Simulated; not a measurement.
Relaxation of C$_{4}$H$_{9}$N (14 atoms, charge 0, multiplicity 1), to a largest force component of 0.02 eV/Å in at most 40 steps.

The calculation used RKS B3LYP-D4/6-31G* in the program.

```xyz
14
Properties=species:S:1:pos:R:3:forces:R:3
N 0.119 0.038 -3.489 0.36 0.01 0.20
H -0.632 -0.414 -2.982 -0.16 -0.06 0.04
H -0.225 0.939 -3.801 -0.13 0.13 -0.10
H 0.310 -0.518 -4.315 -0.05 -0.08 -0.16
C -0.507 -0.529 3.127 -0.11 -0.15 0.37
C -0.370 0.186 2.015 0.04 0.14 -0.27
C 0.456 -0.210 0.894 -0.08 -0.14 0.32
C 0.603 0.526 -0.202 0.16 0.10 -0.38
H 0.006 -1.467 3.262 0.17 -0.31 0.02
H -1.135 -0.207 3.940 -0.20 0.12 0.27
H -0.897 1.126 1.905 -0.14 0.23 0.02
H 0.963 -1.162 0.989 0.16 -0.23 -0.02
H 0.104 1.476 -0.305 -0.18 0.33 -0.03
H 1.205 0.215 -1.038 0.16 -0.09 -0.29
```

Where does it end, and by what steps?

It converged. The force dipped under the threshold on the way, but the program's further checks kept it going. After 26 steps the energy has fallen by 0.058 eV; H12 moved furthest, 0.92 Å.

```
step  energy less start (eV)  largest force component (eV/Å)  accepted
   0                  0.0000                           0.379       yes
   1                 -0.0219                           0.504       yes
   2                 -0.0333                           0.125       yes
   3                 -0.0365                           0.099       yes
   4                 -0.0387                           0.048       yes
   5                 -0.0417                           0.150       yes
   6                 -0.0437                           0.139       yes
   7                 -0.0458                           0.155       yes
   8                 -0.0485                           0.070       yes
   9                 -0.0504                           0.060       yes
  10                 -0.0464                           0.405        no
  11                 -0.0331                           0.848        no
  12                 -0.0511                           0.016       yes
  13                 -0.0526                           0.087       yes
  14                 -0.0521                           0.221        no
  15                 -0.0537                           0.056       yes
  16                 -0.0544                           0.096       yes
  17                 -0.0548                           0.150       yes
  18                 -0.0554                           0.088       yes
  19                 -0.0558                           0.004       yes
  20                 -0.0564                           0.009       yes
  21                 -0.0546                           0.250        no
  22                 -0.0570                           0.064       yes
  23                 -0.0571                           0.113       yes
  24                 -0.0578                           0.031       yes
  25                 -0.0571                           0.065        no
  26                 -0.0580                           0.016       yes
```

```xyz
14
Properties=species:S:1:pos:R:3
N 0.268 -0.287 -3.260
H -0.510 -0.575 -2.669
H -0.133 0.313 -3.980
H 0.591 -1.127 -3.738
C -0.457 -0.790 2.889
C -0.249 0.236 2.052
C 0.206 0.099 0.675
C 0.417 1.127 -0.160
H -0.292 -1.819 2.578
H -0.796 -0.637 3.909
H -0.424 1.255 2.400
H 0.383 -0.918 0.323
H 0.248 2.153 0.164
H 0.748 0.970 -1.182
```

Whether the end is a true minimum wasn't checked by a vibrational analysis.

The run took 78 s on 2 threads of Arm Neoverse N1, with other jobs on the host, peak memory 0.17 GiB.
